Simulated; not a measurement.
Species: selenium atom, Se (charge 0, triplet).

Property: singlet-triplet gap (E(singlet) - E(triplet); the singlet is one closed-shell determinant, which may describe it poorly; each state is the SCF solution reached for its spin; for the singlet the Hartree-Fock reference is unstable and T1 is 0.011), in kcal/mol. Correlated levels leave the core frozen unless marked. UHF or UKS for open shells. Spin-orbit coupling is left out. Frozen are the shells of the preceding noble gas and the d and f shells that filled before the atom's block. Non-relativistic. CBS(X,Y): correlation extrapolated as X^-3; Hartree-Fock from the larger set.

| level | program | singlet-triplet gap (kcal/mol) |
|---|---|---|
| HF/aug-cc-pVDZ | unnamed code | 48.3 |
| SVWN5/def2-TZVPD | unnamed code | 33.4 |
| RI-MP2/aug-cc-pVQZ | unnamed code | 37.6 |
| SCS-MP2/def2-QZVPPD | unnamed code | 33.7 |

Question: What does CCSD(T)/CBS(aug-cc-pVTZ,aug-cc-pVQZ) give?

Answer: 27.2 kcal/mol, so SCS-MP2/def2-QZVPPD differs from it by 6.5 kcal/mol.
